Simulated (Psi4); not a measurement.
# Si2H5 (SMILES [SiH2][SiH3]): UB3LYP/def2-TZVP (density fitting with cc-pvdz-jkfit, sweep point 2)

Aim: the vertical electron affinity of Si2H5 at UB3LYP/def2-TZVP (density fitting with cc-pvdz-jkfit, sweep point 2), from 2 runs. The job is set up through a Python script.

Program for the calculation: Psi4 1.11.

6 further runs of the same task are left out: 4 that didn't finish, 2 set aside as unsound or not needed.

## 1. The molecule

Si2H5: 7 atoms, total charge 0, spin state doublet. As SMILES, `[SiH2][SiH3]`. The coordinates come from a PBE0-D4/def2-TZVP relaxation.

Bond lengths: Si1–Si2 2.324 Å, Si1–H3 1.489 Å, Si1–H4 1.488 Å, Si2–H5 1.487 Å, Si2–H6 1.490 Å, Si2–H7 1.487 Å. Angles: Si1–Si2–H5 109.0°, Si1–Si2–H6 112.7°, Si1–Si2–H7 109.0°, Si2–Si1–H3 114.5°, Si2–Si1–H4 114.5°, H5–Si2–H6 108.5°, H5–Si2–H7 109.1°, H6–Si2–H7 108.5°, H3–Si1–H4 109.9°.

## 2. A single-point energy at UB3LYP/def2-TZVP (density fitting with cc-pvdz-jkfit, sweep point 2)

Contents of h5si2.py:

```python
import psi4

psi4.set_memory(1600000000)
psi4.set_num_threads(1)
psi4.core.set_output_file('psi4.out', False)

mol = psi4.geometry("""
0 2
Si    -0.39608660    -2.57229520    -0.36112666
Si     0.67633298     1.68034447    -0.11716302
H     -0.00491329    -4.01358932     2.02257387
H     -2.97367303    -3.07004906    -1.37118528
H      0.39684249     2.83988042    -2.66073438
H     -0.93692621     3.10500900     1.69810790
H      3.35407490     1.90257626     0.70335606
units bohr
symmetry c1
""")

options = {'basis': 'def2-TZVP', 'reference': 'uks', 'puream': True, 'scf_type': 'df', 'dft_radial_points': 99, 'dft_spherical_points': 590, 'df_basis_scf': 'cc-pvdz-jkfit', 'maxiter': 150}
psi4.set_options(options)

e_tot, wfn = psi4.energy("b3lyp", molecule=mol, return_wfn=True)
print('E =', round(e_tot, 9))
for k, v in sorted(psi4.core.scalar_variables().items()):
    print(f'{k:45s} {v:18.10f}')
```

Command:

```console
$ python h5si2.py
```

psi4.out:

```text
[...]
  Running in c1 symmetry.
[...]
  Nuclear repulsion =   82.797384058725640
[...]
  Multiplicity = 2
[...]
  Nalpha       = 17
  Nbeta        = 16
[...]
    Number of basis functions: 104
[...]
   @DF-UKS iter   1:  -581.91494641329973   -4.12293e-01   4.29827e-03 DIIS/ADIIS
[...]
   @DF-UKS iter   7:  -581.99389513174128   -2.31936e-07   9.63671e-07 DIIS
[...]
   @S^2 Observed:                7.530872424E-01
[...]
    Orbital Energies [Eh]
    ---------------------
    Alpha Occupied:
       1A    -66.117686     2A    -66.112252     3A     -5.280789
       4A     -5.276178     5A     -3.643292     6A     -3.636733
       7A     -3.636608     8A     -3.634147     9A     -3.633577
      10A     -3.633487    11A     -0.570809    12A     -0.503117
      13A     -0.371994    14A     -0.361567    15A     -0.348345
      16A     -0.314420    17A     -0.217894
    Alpha Virtual:
      18A      0.000735    19A      0.005667    20A      0.019520
      21A      0.032174    22A      0.050165    23A      0.056381
      24A      0.125138    25A      0.133049    26A      0.144523
[...]
  @DF-UKS Final Energy:  -581.99389513174128
   => Energetics <=
    Nuclear Repulsion Energy =             82.7973840587256404
    One-Electron Energy =                -970.1762397510494793
    Two-Electron Energy =                 340.6011794735014746
    DFT Exchange-Correlation Energy =     -35.2162189129187340
    Empirical Dispersion Energy =           0.0000000000000000
    VV10 Nonlocal Energy =                  0.0000000000000000
    Total Energy =                       -581.9938951317411693
[...]
 Multipole Moments:
 ------------------------------------------------------------------------------------
     Multipole            Electronic (a.u.)      Nuclear  (a.u.)        Total (a.u.)
 ------------------------------------------------------------------------------------
 L = 1.  Multiply by 2.5417464519 to convert [e a0] to [Debye]
 Dipole X            :          0.4041435           -0.3934291            0.0107144
 Dipole Y            :         -1.3460160            1.3612984            0.0152823
 Dipole Z            :         -0.7270112            0.7220243           -0.0049869
 Magnitude           :                                                    0.0193188
[...]
```

Standard output:

```text
E = -581.993895132
CURRENT ENERGY                                   -581.9938951317
CURRENT REFERENCE ENERGY                         -581.9938951317
DD SOLVATION ENERGY                                 0.0000000000
DFT FUNCTIONAL TOTAL ENERGY                      -581.9938951317
DFT TOTAL ENERGY                                 -581.9938951317
DFT VV10 ENERGY                                     0.0000000000
DFT XC ENERGY                                     -35.2162189129
GRID ELECTRONS ALPHA                               17.0000003029
GRID ELECTRONS BETA                                16.0000000573
GRID ELECTRONS TOTAL                               33.0000003602
NUCLEAR REPULSION ENERGY                           82.7973840587
ONE-ELECTRON ENERGY                              -970.1762397510
PCM POLARIZATION ENERGY                             0.0000000000
PE ENERGY                                           0.0000000000
SCF ITERATION ENERGY                             -581.9938951317
SCF ITERATIONS                                      7.0000000000
SCF TOTAL ENERGY                                 -581.9938951317
TWO-ELECTRON ENERGY                               340.6011794735
XC GRID RADIAL POINTS                              99.0000000000
XC GRID SPHERICAL POINTS                          590.0000000000
XC GRID TOTAL POINTS                           390035.0000000000
```

Run time: 15 s. Hardware: 1 thread of Intel Xeon 6975P-C (Granite Rapids), shared host; peak memory 1.2 GiB.

## 3. The singlet anion

Contents of calc.py:

```python
import psi4

psi4.set_memory('1600 MB')
psi4.set_num_threads(1)
psi4.core.set_output_file('run.log', False)

geom = psi4.geometry("""
-1 1
Si    -0.39608660    -2.57229520    -0.36112666
Si     0.67633298     1.68034447    -0.11716302
H     -0.00491329    -4.01358932     2.02257387
H     -2.97367303    -3.07004906    -1.37118528
H      0.39684249     2.83988042    -2.66073438
H     -0.93692621     3.10500900     1.69810790
H      3.35407490     1.90257626     0.70335606
units bohr
symmetry c1
""")

options = {'basis': 'def2-TZVP', 'puream': True, 'scf_type': 'df', 'dft_radial_points': 99, 'dft_spherical_points': 590, 'df_basis_scf': 'cc-pvdz-jkfit'}
psi4.set_options(options)

e_tot, wfn = psi4.energy('b3lyp', return_wfn=True)
print('E =', round(e_tot, 9))
for k, v in sorted(psi4.core.scalar_variables().items()):
    print(f'{k:45s} {v:18.10f}')
```

Command:

```console
$ python calc.py
```

run.log:

```text
[...]
  Running in c1 symmetry.
[...]
  Nuclear repulsion =   82.797384058725640
[...]
  Multiplicity = 1
[...]
  Nalpha       = 17
  Nbeta        = 17
[...]
    Number of basis functions: 104
[...]
   @DF-RKS iter   1:  -581.84188775008579   -3.39234e-01   5.53949e-03 DIIS/ADIIS
[...]
   @DF-RKS iter   8:  -582.03173620840278   -2.13126e-08   1.65484e-07 DIIS
[...]
    Orbital Energies [Eh]
    ---------------------
    Doubly Occupied:
       1A    -65.922839     2A    -65.861006     3A     -5.085576
       4A     -5.024974     5A     -3.443751     6A     -3.443424
       7A     -3.442406     8A     -3.383256     9A     -3.383169
      10A     -3.380693    11A     -0.368754    12A     -0.282125
      13A     -0.187091    14A     -0.177642    15A     -0.139086
      16A     -0.100265    17A      0.037689
[...]
  @DF-RKS Final Energy:  -582.03173620840278
   => Energetics <=
    Nuclear Repulsion Energy =             82.7973840587256404
    One-Electron Energy =                -977.2583733484590311
    Two-Electron Energy =                 347.8168506651737175
    DFT Exchange-Correlation Energy =     -35.3875975838432240
    Empirical Dispersion Energy =           0.0000000000000000
    VV10 Nonlocal Energy =                  0.0000000000000000
    Total Energy =                       -582.0317362084028900
[...]
 Multipole Moments:
 ------------------------------------------------------------------------------------
     Multipole            Electronic (a.u.)      Nuclear  (a.u.)        Total (a.u.)
 ------------------------------------------------------------------------------------
 L = 1.  Multiply by 2.5417464519 to convert [e a0] to [Debye]
 Dipole X            :          0.5529236           -0.3934291            0.1594945
 Dipole Y            :         -0.1774997            1.3612984            1.1837987
 Dipole Z            :         -0.5322323            0.7220243            0.1897920
 Magnitude           :                                                    1.2094788
[...]
```

The script printed:

```text
E = -582.031736208
CURRENT ENERGY                                   -582.0317362084
CURRENT REFERENCE ENERGY                         -582.0317362084
DD SOLVATION ENERGY                                 0.0000000000
DFT FUNCTIONAL TOTAL ENERGY                      -582.0317362084
DFT TOTAL ENERGY                                 -582.0317362084
DFT VV10 ENERGY                                     0.0000000000
DFT XC ENERGY                                     -35.3875975838
GRID ELECTRONS ALPHA                               17.0000006291
GRID ELECTRONS BETA                                17.0000006291
GRID ELECTRONS TOTAL                               34.0000012582
NUCLEAR REPULSION ENERGY                           82.7973840587
ONE-ELECTRON ENERGY                              -977.2583733485
PCM POLARIZATION ENERGY                             0.0000000000
PE ENERGY                                           0.0000000000
SCF ITERATION ENERGY                             -582.0317362084
SCF ITERATIONS                                      8.0000000000
SCF TOTAL ENERGY                                 -582.0317362084
TWO-ELECTRON ENERGY                               347.8168506652
XC GRID RADIAL POINTS                              99.0000000000
XC GRID SPHERICAL POINTS                          590.0000000000
XC GRID TOTAL POINTS                           390035.0000000000
```

Wall time 13 s (1 thread of Intel Xeon 6975P-C (Granite Rapids), shared host); peak memory 1.2 GiB.

## 4. Results

At UB3LYP/def2-TZVP (density fitting with cc-pvdz-jkfit, sweep point 2):

```
                                                            quantity          value
                                         doublet Si2H5: total energy  -581.99390 Eh
                                        doublet Si2H5: dipole moment         0.05 D
                   doublet Si2H5: HOMO energy (highest over α and β)       -5.93 eV
                    doublet Si2H5: LUMO energy (lowest over α and β)       -3.05 eV
                                                 doublet Si2H5: ⟨S²⟩          0.753
                                         singlet anion: total energy  -582.03174 Eh
                                          singlet anion: HOMO energy        1.03 eV
                                          singlet anion: LUMO energy        4.89 eV
singlet anion: HOMO–LUMO gap (to an unbound level, set by the basis)        3.87 eV
                   vertical electron affinity (to the singlet anion)       1.030 eV
```

At fixed nuclei the extra electron is bound by 1.03 eV (99 kJ/mol). The basis has no diffuse functions, so the error can be as large as this value. The HOMO (singlet anion) lies at positive energy, 1.03 eV; only total energies tell whether the electron is bound.
